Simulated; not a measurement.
Geometry (Å), basis def2-TZVPD:
```xyz
11

C      0.00666     1.54479     0.01509
C      1.17494     0.74565     0.01276
C      1.19232    -0.65251    -0.00079
C     -0.00588    -1.36377    -0.01332
C     -1.19790    -0.64210    -0.01186
C     -1.16847     0.75586     0.00191
H      2.15388     1.23680     0.02212
H      2.13917    -1.19434    -0.00165
H     -0.01056    -2.44987    -0.02394
H     -2.14939    -1.17566    -0.02150
H     -2.14313     1.25552     0.00223
```

Output of a run of the program:

```
WARN dft: RAYON_NUM_THREADS=4 ignored (pool sized by the plan → 4); use --threads N
Functional definition: B2GP-PLYP
integrals: 0.77 GiB planned
1780 factors; integrals over basis functions are off by at most 8.3e-4 eV
mean field: 1.84 GiB planned
mean field evaluation 1: about -6283.0312 eV, gradient 3.3e1 eV
mean field evaluation 2: about -6283.1023 eV, gradient 3.3e1 eV
mean field evaluation 4: about -6286.2423 eV, gradient 6.2e0 eV
mean field evaluation 8: about -6286.3528 eV, gradient 4.9e-1 eV
mean field evaluation 16: about -6286.3537 eV, gradient 6.8e-4 eV
mean field -6286.35372705 eV, -231.0192384256 hartree, gradient 3.2e-6 eV, S^2 0.000000; 0 other end points of the search recorded, 0 dependent functions left out
6 core orbitals not correlated
reference -6286.35386489 eV, -231.0192434912 hartree; 15, 15 occupied and 246, 246 virtual orbitals, 1780 factors
second order -30.03289004 eV of doubles, -0.00000000 eV of singles
Total energy: -6297.16570531 eV, -231.4165712979 hartree
```

**Question.** Write an input that produces this run.

**Answer.** Several could match; the one computed here: 
Input:
```yaml
crystal:
  periodic: [false, false, false]
  atoms:
    - {symbol: C, position_ang: [0.00665950, 1.54479392, 0.01509290]}
    - {symbol: C, position_ang: [1.17493834, 0.74565165, 0.01275948]}
    - {symbol: C, position_ang: [1.19231559, -0.65251117, -0.00079146]}
    - {symbol: C, position_ang: [-0.00587912, -1.36377009, -0.01332427]}
    - {symbol: C, position_ang: [-1.19789656, -0.64209902, -0.01185711]}
    - {symbol: C, position_ang: [-1.16846543, 0.75585990, 0.00191054]}
    - {symbol: H, position_ang: [2.15387681, 1.23679856, 0.02212182]}
    - {symbol: H, position_ang: [2.13917154, -1.19434108, -0.00165057]}
    - {symbol: H, position_ang: [-0.01056120, -2.44986618, -0.02393561]}
    - {symbol: H, position_ang: [-2.14938844, -1.17565942, -0.02150474]}
    - {symbol: H, position_ang: [-2.14313261, 1.25551703, 0.00222853]}
basis:
  gaussian:
    orbitals: def2-TZVPD
hamiltonian:
  xc: {name: B2GP-PLYP}
total_charge: -1
magnetization: {spin_polarized: false}
correlation: {electrons: outside_noble_gas}
```
